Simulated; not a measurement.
**Loss of C2H4: C4H6F2 → C2H2F2 + C2H4**

Species: C4H6F2 `FC1CCC1F`, singlet; C2H2F2 (1,2-difluoroethene) `F/C=C/F`, singlet; C2H4 (ethylene) `C=C`, singlet. This is a balance of energies; it says nothing on the path, which may need atoms to shift.

Shapes, held fixed at every level: PBE0-D4/def2-TZVP. Programs: an electronic-structure code. The zero-point and thermal change to 298 K, harmonic and unscaled (PBE0-D4/def2-TZVP), is -14.2 kJ/mol.

```json
{"level": "PBE-D4/def2-TZVPP", "kind": "GGA", "ΔH(298 K) (kJ/mol)": "+135.2", "less CCSD(T)/CBS estimate": "+4.1"}
{"level": "wB97M-V/def2-TZVPP", "kind": "range-separated hybrid", "ΔH(298 K) (kJ/mol)": "+138.6", "less CCSD(T)/CBS estimate": "+7.5"}
{"level": "wB97X-V/def2-TZVPP", "kind": "range-separated hybrid", "ΔH(298 K) (kJ/mol)": "+155.0", "less CCSD(T)/CBS estimate": "+23.9"}
{"level": "MP2/def2-SVP", "kind": "perturbation theory", "ΔH(298 K) (kJ/mol)": "+154.7", "less CCSD(T)/CBS estimate": "+23.6"}
{"level": "MP2/def2-TZVPP", "kind": "perturbation theory", "ΔH(298 K) (kJ/mol)": "+149.2", "less CCSD(T)/CBS estimate": "+18.1"}
{"level": "CCSD(T)/def2-SVP", "kind": "coupled cluster or CI", "ΔH(298 K) (kJ/mol)": "+134.1", "less CCSD(T)/CBS estimate": "+3.0"}
{"level": "CCSD/def2-SVP", "kind": "coupled cluster or CI", "ΔH(298 K) (kJ/mol)": "+136.3", "less CCSD(T)/CBS estimate": "+5.2"}
{"level": "CCSD(T)/CBS estimate", "kind": "coupled cluster or CI", "ΔH(298 K) (kJ/mol)": "+131.1", "less CCSD(T)/CBS estimate": "0.0"}
```

The highest level, CCSD(T)/CBS estimate, gives ΔH(298 K) = +131.1 kJ/mol; the levels span +131.1 to +155.0. The column of differences is taken from that level and isn't an error. No measured value is set beside it here. The CBS estimate extrapolates MP2 from def2-TZVPP and def2-QZVPP and adds CCSD(T) − MP2 in the triple-zeta set, cores frozen. CCSD(T)/CBS estimate lies outside the range of all other levels here, so it shouldn't be taken on trust.

Time and hardware: 18 of the runs behind this (inputs of 6 to 12 atoms) needed 0.35 to 78 s of wall time each (median 2.2 s), on 2 to 4 threads of various AMD EPYC and Intel Xeon processors. Of these: CCSD(T)/def2-SVP single point (3 runs), 0.35 to 2.9 s each; wB97X-V/def2-TZVPP single point (3 runs), 1.4 to 2.4 s each; wB97M-V/def2-TZVPP single point (3 runs), 1.8 to 3.6 s each; PBE0-D4/def2-TZVP vibrational analysis (3 runs), 12 to 68 s each. The times give a sense of scale, and aren't a controlled comparison. The hosts were shared, so the times are rough. The program was a development build.
